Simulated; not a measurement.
Input file:

```yaml
crystal:
  periodic: [false, false, false]
  atoms:
    - {symbol: Si, position_ang: [0.084376, 0.005225, 1.633098]}
    - {symbol: O, position_ang: [-0.080498, 0.013599, 0.006591]}
    - {symbol: Si, position_ang: [-0.003878, -0.018825, -1.639689]}
basis:
  gaussian: {orbitals: cc-pVDZ}
magnetization: {spin_polarized: false, initial_magnetization: 2}
correlation: {method: ccsdt_q, electrons: outside_noble_gas}
```

```sh
$ dft run in.yaml --threads 1 --pin off --events-out ev --progress --plain --max-ram 2393MiB
```

Log:

```
903 factors; integrals over basis functions are off by at most 1.4e-7 eV
mean field evaluation 1: about -17757.6730 eV, gradient 2.9e1 eV
mean field evaluation 2: about -17757.6798 eV, gradient 2.9e1 eV
mean field evaluation 4: about -17759.4331 eV, gradient 1.7e0 eV
mean field evaluation 8: about -17759.4483 eV, gradient 3.3e-1 eV
mean field evaluation 16: about -17760.3514 eV, gradient 7.4e-1 eV
mean field evaluation 32: about -17759.4487 eV, gradient 4.4e-2 eV
mean field evaluation 64: about -17760.3564 eV, gradient 5.9e-4 eV
mean field evaluation 96: about -17760.3564 eV, gradient 1.4e-3 eV
mean field evaluation 128: about -17760.3564 eV, gradient 2.3e-6 eV
mean field evaluation 160: about -17756.5260 eV, gradient 1.6e1 eV
...
mean field evaluation 608: about -17758.4181 eV, gradient 8.4e-3 eV
mean field evaluation 640: about -17756.6472 eV, gradient 3.5e0 eV
mean field evaluation 672: about -17758.4062 eV, gradient 1.0e0 eV
mean field evaluation 704: about -17760.1699 eV, gradient 2.7e-6 eV
mean field evaluation 736: about -17758.4858 eV, gradient 2.2e0 eV
mean field evaluation 768: about -17760.1806 eV, gradient 1.4e-6 eV
mean field -17760.35641393 eV, -652.6810598099 hartree, gradient 1.8e-6 eV, S^2 2.000000; 21 other end points of the search recorded, 0 dependent functions left out
mean field evaluation 800: about -17760.5875 eV, gradient 1.8e-1 eV
mean field evaluation 832: about -17760.4482 eV, gradient 3.7e-1 eV
mean field evaluation 864: about -17760.5891 eV, gradient 3.1e-3 eV
determinant -17760.35641393 eV, -652.6810598099 hartree, with singles and doubles -17769.60024448 eV, -653.0207643169 hartree
determinant -17760.18055149 eV, -652.6745969846 hartree, with singles and doubles -17769.26314373 eV, -653.0083760930 hartree
determinant -17760.16992833 eV, -652.6742065907 hartree, with singles and doubles -17769.25199144 eV, -653.0079662539 hartree
determinant -17759.44872285 eV, -652.6477027780 hartree, with singles and doubles -17769.51637465 eV, -653.0176821575 hartree
determinant -17758.41811429 eV, -652.6098286122 hartree, with singles and doubles -17768.49796831 eV, -652.9802564148 hartree
determinant -17758.38203171 eV, -652.6085026018 hartree, with singles and doubles -17768.47081503 eV, -652.9792585501 hartree
determinant -17760.35641393 eV, -652.6810598099 hartree, with singles and doubles -17769.61020947 eV, -653.0211305235 hartree
determinant -17760.18055149 eV, -652.6745969846 hartree, with singles and doubles -17769.26295110 eV, -653.0083690138 hartree
determinant -17760.16992833 eV, -652.6742065907 hartree, with singles and doubles -17769.25179860 eV, -653.0079591669 hartree
determinant -17759.44872285 eV, -652.6477027780 hartree, with singles and doubles -17769.51461284 eV, -653.0176174124 hartree
mean field evaluation 896: about -17759.2548 eV, gradient 6.0e0 eV
11 core orbitals not correlated: weight in the atoms' cores, before any rotation towards them, 1.000 or more for the frozen orbitals, at most 0.000 for the correlated occupied ones
reference -17759.44872285 eV, -652.6477027780 hartree; 8, 6 occupied and 31, 33 virtual orbitals, 903 factors
second order -9.40621945 eV of doubles, -0.10376856 eV of singles
Error: under a level shift the run must finish in double precision, so it needs 2.52 GiB of memory by its plan, which may be too low or too high, and 2.33 GiB are given
refused for memory
```

The run gave no result to rely on (out of memory).

Ran on 1 thread of Arm Neoverse V2, shared host: 80 s wall, 1.5 GiB peak host memory.
